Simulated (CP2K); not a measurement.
**C3H3N (Z-propargylimine): BLYP-D3(BJ)/DZVP-MOLOPT-SR-GTH (core potential)**

What is the vertical ionisation energy of C3H3N (Z-propargylimine) at BLYP-D3(BJ)/DZVP-MOLOPT-SR-GTH (core potential)? 

The calculation is run with CP2K 2026.2.

3 further runs of the same task are left out: 3 set aside as unsound or not needed.

**1. Starting point**

C3H3N has 7 atoms, charge 0, and is taken as a singlet. SMILES: `[H]/N=C\C#C`. The coordinates come from a PBE0-D4/def2-TZVP relaxation.

Bond lengths: N2–C3 1.269 Å, C3–C4 1.430 Å, C4–C5 1.202 Å, H1–N2 1.021 Å, C3–H6 1.092 Å, C5–H7 1.065 Å. Angles: N2–C3–C4 126.0°, C3–C4–C5 179.5°, N2–C3–H6 118.1°, C4–C3–H6 115.9°, H1–N2–C3 110.5°, C4–C5–H7 179.6°.

**2. A single-point energy at BLYP-D3(BJ)/DZVP-MOLOPT-SR-GTH (core potential)**

File mol.inp:

```
&GLOBAL
  PROJECT_NAME mol
  RUN_TYPE ENERGY
  PRINT_LEVEL MEDIUM
&END

&FORCE_EVAL
  METHOD QS
  &DFT
    BASIS_SET_FILE_NAME BASIS_MOLOPT
    POTENTIAL_FILE_NAME GTH_POTENTIALS
    &QS
      METHOD GPW
      EPS_DEFAULT 1.0E-10
    &END
    &MGRID
      CUTOFF 400
      REL_CUTOFF 50
      NGRIDS 4
    &END
    &POISSON
      PERIODIC NONE
      POISSON_SOLVER MULTIPOLE
    &END
    &SCF
      SCF_GUESS ATOMIC
      EPS_SCF 1.0E-06
      MAX_SCF 30
      &OT
        MINIMIZER DIIS
        PRECONDITIONER FULL_ALL
      &END
      &OUTER_SCF
        EPS_SCF 1.0E-06
        MAX_SCF 8
      &END
    &END
    &XC
      &XC_FUNCTIONAL BLYP
      &END
      &VDW_POTENTIAL
        POTENTIAL_TYPE PAIR_POTENTIAL
        &PAIR_POTENTIAL
          TYPE DFTD3(BJ)
          PARAMETER_FILE_NAME dftd3.dat
          REFERENCE_FUNCTIONAL BLYP
          R_CUTOFF 15
        &END
      &END
    &END
    &PRINT
      &MOMENTS
        PERIODIC F
        REFERENCE COM
        MAX_MOMENT 1
      &END
      &MO_CUBES
        NLUMO 5
        NHOMO -1
        WRITE_CUBE F
      &END
      &HIRSHFELD OFF
      &END
    &END
  &END
  &SUBSYS
    &CELL
      ABC 9.3 10.4 10.5
      PERIODIC NONE
    &END
    &COORD
      H      4.801095     3.487420     5.795360
      N      5.329985     3.994170     6.507020
      C      5.278525     5.243750     6.292850
      C      4.587465     5.885330     5.217550
      C      4.009745     6.433970     4.317220
      H      5.804585     5.906130     6.983200
      H      3.495415     6.912580     3.516800
    &END
    &KIND H
      BASIS_SET DZVP-MOLOPT-SR-GTH-q1
      POTENTIAL GTH-BLYP-q1
    &END
    &KIND N
      BASIS_SET DZVP-MOLOPT-SR-GTH-q5
      POTENTIAL GTH-BLYP-q5
    &END
    &KIND C
      BASIS_SET DZVP-MOLOPT-SR-GTH-q4
      POTENTIAL GTH-BLYP-q4
    &END
  &END
&END
```

The run is started by

```
OMP_NUM_THREADS=1 cp2k.psmp -i mol.inp > mol.out 2>&1
```

Standard output:

```text
CP2K| version string:                                       CP2K version 2026.2
[...]
 GLOBAL| Method name                                                        CP2K
[...]
 GLOBAL| Run type                                                         ENERGY
[...]
 DFT| Spin restricted Kohn-Sham (RKS) calculation                            RKS
 DFT| Multiplicity                                                             1
[...]
 DFT| Charge                                                                   0
[...]
 FUNCTIONAL| BECKE88:
 FUNCTIONAL| LYP:
[...]
 QS| Method:                                                                 GPW
[...]
 QS| Density cutoff [a.u.]:                                                200.0
[...]
 QS| Relative density cutoff [a.u.]:                                        25.0
[...]
                             - Atoms:                                          7
[...]
                             - Spherical basis functions:                     67
[...]
 Number of electrons:                                                         20
[...]
     1 OT DIIS     0.15E+00    0.7     0.20412648       -26.0933255670 -2.61E+01
[...]
     4 OT DIIS     0.15E+00    0.7     0.00000045       -28.6130703838 -9.57E-11
  *** SCF run converged in     4 steps ***
[...]
  Overlap energy of the core charge distribution:               0.00001567974967
  Self energy of the core charge distribution:                -69.21579343638236
  Core Hamiltonian energy:                                     21.27087180766601
  Hartree energy:                                              27.97321501515164
  Exchange-correlation energy:                                 -8.63251694535275
  Dispersion energy:                                           -0.00886250463612
  Total energy:                                               -28.61307038380392
[...]
                     Mulliken Population Analysis
 #  Atom  Element  Kind  Atomic population                           Net charge
       1     H        1          0.890298                              0.109702
       2     N        2          5.263488                             -0.263488
       3     C        3          4.010778                             -0.010778
       4     C        3          3.967088                              0.032912
       5     C        3          3.958770                              0.041230
       6     H        1          0.936390                              0.063610
       7     H        1          0.973189                              0.026811
 # Total charge                             20.000000                  0.000000
[...]
  Dipole moment [Debye]
    X= -0.1005064E+01 Y=  0.1334201E+01 Z= -0.1604878E+01  Total=      2.3164364
[...]
 HOMO - LUMO gap [eV] :    4.149496
 ENERGY| Total FORCE_EVAL ( QS ) energy [hartree]            -28.613070383803919
[...]
```

Run time: 26 s. Hardware: 1 thread of Arm Neoverse V2, shared host; peak memory 0.82 GiB.

**3. The doublet cation**

File molecule.xyz:

```xyz
7

H      0.042980    -1.921630     0.276790
N      0.571870    -1.414880     0.988450
C      0.520410    -0.165300     0.774280
C     -0.170650     0.476280    -0.301020
C     -0.748370     1.024920    -1.201350
H      1.046470     0.497080     1.464630
H     -1.262700     1.503530    -2.001770
```

File mol.inp:

```
&GLOBAL
    PROJECT_NAME mol
    RUN_TYPE ENERGY
    PRINT_LEVEL MEDIUM
&END GLOBAL

&FORCE_EVAL
    METHOD QUICKSTEP
    &DFT
        BASIS_SET_FILE_NAME BASIS_MOLOPT
        POTENTIAL_FILE_NAME GTH_POTENTIALS
        CHARGE 1
        MULTIPLICITY 2
        UNRESTRICTED_KOHN_SHAM T
        &QS
            METHOD GPW
            EPS_DEFAULT 1.0E-10
        &END QS
        &MGRID
            CUTOFF 400
            REL_CUTOFF 50
            NGRIDS 4
        &END MGRID
        &POISSON
            PERIODIC NONE
            POISSON_SOLVER MULTIPOLE
        &END POISSON
        &SCF
            SCF_GUESS ATOMIC
            EPS_SCF 1.0E-06
            MAX_SCF 40
            &OT ON
                MINIMIZER DIIS
                PRECONDITIONER FULL_ALL
            &END OT
            &OUTER_SCF
                EPS_SCF 1.0E-06
                MAX_SCF 10
            &END OUTER_SCF
        &END SCF
        &XC
            &XC_FUNCTIONAL BLYP
            &END XC_FUNCTIONAL
            &VDW_POTENTIAL
                POTENTIAL_TYPE PAIR_POTENTIAL
                &PAIR_POTENTIAL
                    TYPE DFTD3(BJ)
                    PARAMETER_FILE_NAME dftd3.dat
                    REFERENCE_FUNCTIONAL BLYP
                    R_CUTOFF 15
                &END PAIR_POTENTIAL
            &END VDW_POTENTIAL
        &END XC
        &PRINT
            &MOMENTS
                PERIODIC F
                REFERENCE COM
                MAX_MOMENT 1
            &END MOMENTS
            &MO_CUBES
                NLUMO 3
                NHOMO -1
                WRITE_CUBE F
            &END MO_CUBES
            &HIRSHFELD OFF
            &END HIRSHFELD
        &END PRINT
    &END DFT
    &SUBSYS
        &CELL
            ABC [angstrom] 9.3 10.4 10.5
            PERIODIC NONE
        &END CELL
        &TOPOLOGY
            COORD_FILE_NAME molecule.xyz
            COORD_FILE_FORMAT XYZ
            &CENTER_COORDINATES
            &END CENTER_COORDINATES
        &END TOPOLOGY
        &KIND H
            BASIS_SET DZVP-MOLOPT-SR-GTH-q1
            POTENTIAL GTH-BLYP-q1
        &END KIND
        &KIND N
            BASIS_SET DZVP-MOLOPT-SR-GTH-q5
            POTENTIAL GTH-BLYP-q5
        &END KIND
        &KIND C
            BASIS_SET DZVP-MOLOPT-SR-GTH-q4
            POTENTIAL GTH-BLYP-q4
        &END KIND
    &END SUBSYS
&END FORCE_EVAL
```

The run is started by

```
OMP_NUM_THREADS=1 cp2k.psmp -i mol.inp > mol.out 2>&1
```

Standard output (excerpt; [...] marks lines left out):

```text
CP2K| version string:                                       CP2K version 2026.2
[...]
 GLOBAL| Method name                                                        CP2K
[...]
 GLOBAL| Run type                                                         ENERGY
[...]
 DFT| Spin unrestricted (spin-polarized) Kohn-Sham calculation               UKS
 DFT| Multiplicity                                                             2
[...]
 DFT| Charge                                                                   1
[...]
 FUNCTIONAL| BECKE88:
 FUNCTIONAL| LYP:
[...]
 QS| Method:                                                                 GPW
[...]
 QS| Density cutoff [a.u.]:                                                200.0
[...]
 QS| Relative density cutoff [a.u.]:                                        25.0
[...]
                             - Atoms:                                          7
[...]
                             - Spherical basis functions:                     67
[...]
 Number of electrons:                                                         10
[...]
     1 OT DIIS     0.15E+00    1.4     0.11302768       -26.0632157868 -2.61E+01
[...]
    25 OT DIIS     0.15E+00    1.4     0.00000079       -28.2477597674 -4.29E-10
  *** SCF run converged in    25 steps ***
[...]
  Overlap energy of the core charge distribution:               0.00001567974967
  Self energy of the core charge distribution:                -69.21579343638236
  Core Hamiltonian energy:                                     20.91349480993372
  Hartree energy:                                              28.35214027017166
  Exchange-correlation energy:                                 -8.28875458625651
  Dispersion energy:                                           -0.00886250463612
  Total energy:                                               -28.24775976741994
[...]
                     Mulliken Population Analysis
 #  Atom  Element  Kind  Atomic population (alpha,beta) Net charge  Spin moment
       1     H        1         0.424934     0.408367     0.166698     0.016567
       2     N        2         2.765248     2.112486     0.122266     0.652763
       3     C        3         1.922924     1.977945     0.099131    -0.055021
[...]
  Dipole moment [Debye]
    X= -0.8479762E+00 Y=  0.4221701E+00 Z= -0.1207284E+01  Total=      1.5345440
[...]
 HOMO - LUMO gap [eV] :    0.469836
 ENERGY| Total FORCE_EVAL ( QS ) energy [hartree]            -28.247759767419936
[...]
```

It took 97 s on 1 thread of Arm Neoverse V2, shared host; peak memory 1 GiB.

**4. What came out**

At BLYP-D3(BJ)/DZVP-MOLOPT-SR-GTH (core potential):

| quantity | value |
| --- | --- |
| singlet C3H3N: total energy | -28.61307 Eh |
| singlet C3H3N: dipole moment | 2.32 D |
| singlet C3H3N: HOMO energy | -6.38 eV |
| singlet C3H3N: LUMO energy | -2.23 eV |
| singlet C3H3N: HOMO–LUMO gap | 4.15 eV |
| singlet C3H3N: dispersion energy | -23.27 kJ/mol |
| doublet cation: total energy | -28.24776 Eh |
| doublet cation: HOMO energy (highest over α and β) | -13.86 eV |
| doublet cation: LUMO energy (lowest over α and β) | -13.39 eV |
| doublet cation: dispersion energy | -23.27 kJ/mol |
| doublet cation: ⟨S²⟩ | 0.758 |
| vertical ionisation energy (to the doublet cation) | 9.941 eV |

**Reading.** Removing an electron at fixed nuclei costs 9.94 eV (959 kJ/mol). The negative HOMO energy of the first species, 6.38 eV, lies 3.56 eV below that difference.
